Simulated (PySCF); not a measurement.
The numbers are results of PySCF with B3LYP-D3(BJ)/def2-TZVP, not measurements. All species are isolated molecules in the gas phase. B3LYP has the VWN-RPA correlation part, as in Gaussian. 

Reference species (SMILES): `CC1(C)C=C1` (neutral, multiplicity 1).

| Property | Value |
|---|---|
| HOMO–LUMO gap | 6.87 eV |
| HOMO | -6.98 eV |

Changed species: `C[C@]12C[C@H]1C2`.

Q: What does the change do to the HOMO–LUMO gap and HOMO?

A: the HOMO–LUMO gap increases by 0.80 eV, to 7.67 eV; the HOMO increases by 0.44 eV, to -6.54 eV.
